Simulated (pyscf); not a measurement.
One insertion on the singlet surface with elements of a group swapped. CCSD(T)/def2-TZVPP + ΔMP2(QZVPP), eV, from the separated reactants. Optimised with ωB97X-D3(BJ)/def2-SVP in PySCF. MP2 and CC: frozen core, UHF for open shells. ΔMP2 is the change of the MP2 total energy from the triple- to the quadruple-zeta basis.

```csv
step,barrier,reaction energy,imaginary mode (i cm⁻¹)
`[Cl][In]` [singlet] + `[OH2]` → `[OH][InH][Cl]`,2.45,+0.55,1323
`[F][Ga]` [singlet] + `[OH2]` -> `[OH][GaH][F]`,[?],[?],1453
`[Cl][Ga]` [singlet] + `[OH2]` -> `[OH][GaH][Cl]`,1.95,-0.59,1485
```

### Question
Fill in the missing entries.

### Answer

- `[F][Ga]` [singlet] + `[OH2]` -> `[OH][GaH][F]`, barrier: 2.05
- `[F][Ga]` [singlet] + `[OH2]` -> `[OH][GaH][F]`, reaction energy: -0.49

Row 1: On the reactant side the descent ends in a bound adduct, 0.51 eV under the separated species and 2.92 eV under the saddle at ωB97X-D3(BJ)/def2-TZVP. Row 2: On the reactant side the descent ends in a bound adduct (not fully relaxed), 0.44 eV under the separated species and 2.42 eV under the saddle at ωB97X-D3(BJ)/def2-TZVP. Row 3: On the reactant side the descent ends in a bound adduct (not fully relaxed), 0.44 eV under the separated species and 2.38 eV under the saddle at ωB97X-D3(BJ)/def2-TZVP. Each row is the saddle that its search found. The CCSD(T) − MP2 part came from the unnamed code, without density fitting, on the same reference. The frozen core leaves the outer d or s,p core shells of the metals and heavy elements correlated in the MP2 and CC values, and def2-TZVPP describes them poorly, which can shift differences by a few kcal/mol. Elements up to Kr have no core potential and no relativistic terms here. Elements past Kr carry the def2 core potentials, without spin-orbit coupling.
